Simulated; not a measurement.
Input for the program: R-CCSD(T)/aug-cc-pV(Q+d)Z on HCl (SMILES Cl) with ghost functions. Files ending in .json are basis or fitting sets from the Basis Set Exchange.

Input:
```yaml
crystal:
  periodic: [false, false, false]
  atoms:
    - {symbol: Cl, position_ang: [0.55359150, 0.18615865, -0.62661449]}
    - {symbol: H, position_ang: [0.47257478, 0.34888677, 0.66053861]}
basis:
  gaussian:
    orbitals: aug-cc-pV_Q+d_Z.json
    ghost_atoms:
      - {symbol: S, position_ang: [0.28024048, 0.42925342, 3.03908442]}
      - {symbol: H, position_ang: [-0.85092777, -0.29504506, 3.01625194]}
      - {symbol: H, position_ang: [1.05025813, -0.66216705, 3.18243003]}
magnetization: {spin_polarized: false}
correlation: {method: ccsd_t, electrons: outside_noble_gas}
scf: {lower_state_search: off}
```

**Question.** Give the final energy of this run.

**Answer.** -460.3656 hartree (reference determinant -460.1113, T1 diagnostic 0.006).

**Question.** How many basis functions does it have, and what does it roughly cost on one machine?

**Answer.** 316 functions; very roughly 30 core-minutes.
